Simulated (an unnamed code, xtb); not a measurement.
Pulling on the C1–F2 bond in CH3F (SMILES CF) (multiplicity 1 held, fragments rigid). Energies count from the point at 1.389 Å.
Geometry at that point (charge 0, multiplicity 1):
```tsv
atom	x (Å)	y (Å)	z (Å)
C	-0.6265	0.0911	0.0607
F	0.7421	-0.1079	-0.0719
H	-0.9057	-0.0669	1.1034
H	-0.8646	1.1120	-0.2408
H	-1.1493	-0.6208	-0.5795
```

Restricted levels (R-, RO-) in cc, def2 and unpolarised 6-31G sets keep to the state of the molecule at rest. Unrestricted levels (U-) break spin symmetry where that is lower. Levels need not reach the same state.

Cores are frozen in the correlated methods.

The values were computed with the unnamed code (Gaussian orbitals); xtb for the GFN methods.  The GFN methods have no spin term and hold the electronic entropy of 300 K.

**Question.** One of these levels gives 912.1 kJ/mol for the energy at R = 4.446 Å. Which?
A) R-HF/cc-pVDZ
B) R-SCS-MP2/cc-pVDZ
C) U-CCSD/cc-pVDZ
D) GFN2-xTB

**Answer.** A, R-HF/cc-pVDZ. The others give 489.4 (GFN2-xTB), 568.2 (R-SCS-MP2/cc-pVDZ), 444.7 (U-CCSD/cc-pVDZ)

Doubts at one or more of the structures used: a restricted determinant that unrestricted orbitals would lower (R-HF/cc-pVDZ, R-SCS-MP2/cc-pVDZ); a spin-contaminated determinant (U-CCSD/cc-pVDZ).

The unnamed code is a first-principles code.
